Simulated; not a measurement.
A run for the program: R-CCSD(T)/aug-cc-pV(D+d)Z on ClH3S (a complex). Files ending in .json are basis or fitting sets from the Basis Set Exchange.

Input:
```yaml
crystal:
  periodic: [false, false, false]
  atoms:
    - {symbol: Cl, position_ang: [-0.23466976, 0.31584645, -0.70187454]}
    - {symbol: H, position_ang: [-0.51165338, 0.48619689, 0.55671537]}
    - {symbol: S, position_ang: [-0.90400148, 0.61446653, 2.90848150]}
    - {symbol: H, position_ang: [0.38999690, 0.37991787, 3.18275159]}
    - {symbol: H, position_ang: [-1.21855490, -0.69004383, 2.97155344]}
basis:
  gaussian:
    orbitals: aug-cc-pV_D+d_Z.json
magnetization: {spin_polarized: false}
correlation: {method: ccsd_t, electrons: outside_noble_gas}
scf: {lower_state_search: off}
```

Program output:

```
WARN dft: RAYON_NUM_THREADS=1 ignored (pool sized by the plan → 1); use --threads N
Functional definition: HF
these checks for a lower state are left out or cut short: stability, starts, cluster_reference, orbital_swaps, neighbouring_geometries, increment
integrals: 0.09 GiB planned
868 factors; integrals over basis functions are off by at most 1.1e-3 eV
mean field: 0.21 GiB planned
mean field evaluation 1: about -23368.1483 eV, gradient 1.4e1 eV
mean field evaluation 2: about -23368.1500 eV, gradient 1.4e1 eV
mean field evaluation 4: about -23369.0708 eV, gradient 1.8e0 eV
mean field evaluation 8: about -23369.0913 eV, gradient 1.1e-1 eV
mean field -23369.09140536 eV, -858.7982690079 hartree, gradient 5.7e-6 eV, S^2 0.000000; 0 other end points of the search recorded, 0 dependent functions left out
10 core orbitals not correlated
reference -23369.09140536 eV, -858.7982690079 hartree; 8, 8 occupied and 73, 73 virtual orbitals, 868 factors
second order -8.82777359 eV of doubles, -0.00000000 eV of singles
coupled cluster: 0.25 GiB planned
cycle   1  -9.65316332 eV  change   -8.3e-1 eV  update   6.3e-2
cycle   2  -9.90752109 eV  change   -2.5e-1 eV  update   2.0e-2
cycle   3  -9.92890475 eV  change   -2.1e-2 eV  update   5.3e-3
cycle   4  -9.92810561 eV  change    8.0e-4 eV  update   1.4e-3
cycle   5  -9.92744067 eV  change    6.6e-4 eV  update   3.8e-4
cycle   6  -9.92732262 eV  change    1.2e-4 eV  update   1.2e-4
cycle   7  -9.92733091 eV  change   -8.3e-6 eV  update   4.0e-5
cycle   8  -9.92733552 eV  change   -4.6e-6 eV  update   1.3e-5
perturbative correction -0.28074967 eV, -0.0103173602 hartree
Total energy: -23379.29949055 eV, -859.1734092195 hartree
Checks for a lower state left out: stability, starts, cluster_reference, orbital_swaps, neighbouring_geometries, increment
```

The run converged.

Cost: around 5 core-seconds (rough).
